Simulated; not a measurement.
Input (B3LYP/6-311+G**): The .json file is the Basis Set Exchange's 6-311+G**.

Input:
```yaml
crystal:
  periodic: [false, false, false]
  atoms:
    - {symbol: C, position_ang: [1.59577276, 0.60735249, -0.00303790]}
    - {symbol: C, position_ang: [0.14939776, 0.86597711, 0.00265968]}
    - {symbol: S, position_ang: [-0.77340361, -0.76710447, -0.00024781]}
    - {symbol: H, position_ang: [-2.01153521, -0.23982881, 0.00574246]}
    - {symbol: H, position_ang: [-0.16070442, 1.40486001, 0.89644844]}
    - {symbol: H, position_ang: [-0.16656328, 1.41134253, -0.88512502]}
    - {symbol: H, position_ang: [2.12416867, 0.42528553, 0.92200877]}
    - {symbol: H, position_ang: [2.11806883, 0.43203467, -0.93284027]}
basis:
  gaussian:
    orbitals: 6-311+G__.json
hamiltonian:
  xc: {name: B3LYP}
magnetization: {spin_polarized: true, initial_magnetization: 1}
output: {forces: true}
```

From the last part of the output:

```
WARN dft: RAYON_NUM_THREADS=1 ignored (pool sized by the plan → 1); use --threads N
Functional definition: B3LYP
integrals: 0.04 GiB planned
852 factors; their error is unknown
mean field: 0.41 GiB planned
mean field evaluation 1: about -12971.2167 eV, gradient 5.5e1 eV
mean field evaluation 2: about -12857.2903 eV, gradient 1.2e2 eV
mean field evaluation 4: about -12990.3138 eV, gradient 8.6e0 eV
mean field evaluation 8: about -12990.6837 eV, gradient 2.3e-1 eV
mean field evaluation 16: about -12990.6686 eV, gradient 1.8e-4 eV
mean field evaluation 32: about -12990.6686 eV, gradient 3.8e-5 eV
mean field -12990.66860381 eV, -477.3982657987 hartree, gradient 3.8e-5 eV, S^2 0.754237; 2 other end points of the search recorded, 0 dependent functions left out
the calculation of the forces begins
reference -12990.66888110 eV, -477.3982759889 hartree; 17, 16 occupied and 88, 89 virtual orbitals, 852 factors
Total energy: -12990.66888110 eV, -477.3982759889 hartree
Atom 0 at     1.595773     0.607352    -0.003038 Å, force     0.079863     0.022248    -0.000182 eV/Å
Atom 1 at     0.149398     0.865977     0.002660 Å, force    -0.024627     0.102541     0.000454 eV/Å
Atom 2 at    -0.773404    -0.767104    -0.000248 Å, force    -0.002274    -0.252507    -0.000911 eV/Å
Atom 3 at    -2.011535    -0.239829     0.005742 Å, force    -0.137586     0.054688     0.000651 eV/Å
Atom 4 at    -0.160704     1.404860     0.896448 Å, force    -0.000579     0.042344     0.045719 eV/Å
Atom 5 at    -0.166563     1.411343    -0.885125 Å, force    -0.000879     0.042675    -0.045405 eV/Å
Atom 6 at     2.124169     0.425286     0.922009 Å, force     0.043213    -0.006185     0.052315 eV/Å
Atom 7 at     2.118069     0.432035    -0.932840 Å, force     0.042868    -0.005803    -0.052642 eV/Å
Dipole moment:    -0.009297     0.334482     0.001248 e Å
```
